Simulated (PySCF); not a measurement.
Level of theory and gas-phase deprotonation enthalpies: 1,3-butadiene

Structure: `C=CC=C` (C4H6). Coordinates in Å; atoms count from 1 in this order:
```
C     1.7175    0.2076   -0.6690
C     0.6962   -0.1842    0.1077
C    -0.6926    0.1861   -0.1163
C    -1.7140   -0.2059    0.6601
H     1.5552    0.8482   -1.5417
H     2.7454   -0.0973   -0.4594
H     0.8969   -0.8263    0.9741
H    -0.8932    0.8285   -0.9825
H    -2.7419    0.0992    0.4503
H    -1.5520   -0.8468    1.5325
```

All levels share the PBE0-D3(BJ)/ma-def2-SVP structures and the PBE0-D3(BJ)/ma-def2-SVP thermal terms; only the single-point energies (PySCF) change. Values are gas-phase deprotonation enthalpies (298 K, kJ/mol).

| level | C2 | C1 | time |
| --- | --- | --- | --- |
| LDA/ma-def2-TZVP | 1601 | 1628 | 39 s |
| PBE-D3(BJ)/ma-def2-TZVP | 1634 | 1657 | 47 s |
| ωB97M-D3(BJ)/ma-def2-TZVP (grid 3) | 1650 | 1660 | 59 s |
| PBE0-D3(BJ)/ma-def2-SVP | 1654 | 1671 | 8.5 s |
| B3LYP-D3(BJ)/ma-def2-TZVP | 1656 | 1672 | 23 s |
| PBE0-D3(BJ)/6-311+G** | 1657 | 1673 | 12 s |
| PBE0-D3(BJ)/ma-def2-TZVP | 1657 | 1674 | – |
| PBE0-D3(BJ)/6-311++G(2d,2p) | 1658 | 1674 | 20 s |
| PBE0-D3(BJ)/def2-TZVPD | 1661 | 1677 | 28 s |
| M06-L/ma-def2-TZVP (grid 3) | 1664 | 1681 | 86 s |
| PBE0-D3(BJ)/def2-SVPD | 1665 | 1680 | 12 s |
| PBE0-D3(BJ)/def2-TZVP | 1670 | 1686 | 19 s |
| PBE0-D3(BJ)/def2-SV(P) | 1687 | 1705 | 5.7 s |
| PBE0-D3(BJ)/6-31G* | 1724 | 1743 | 5.9 s |
| PBE0-D3(BJ)/6-31G | 1731 | 1757 | 4.5 s |

Times are wall times for all single points of a level on 1 thread of Arm Neoverse N1, a shared host; the dash marks the run that also made the structures. LDA, M06-L, PBE ran on a slower path of this set-up, which computes the density-fitting integrals anew in every SCF cycle while the other levels store them. So the times needn't show the usual order of cost, and those levels read slower than they are.

The widest spread is that of C2: 130 kJ/mol, from 1601 to 1731.

Note: one E/Z form of each vinyl-type anion was tried, and another may lie lower.

Bases without diffuse functions serve anions poorly.
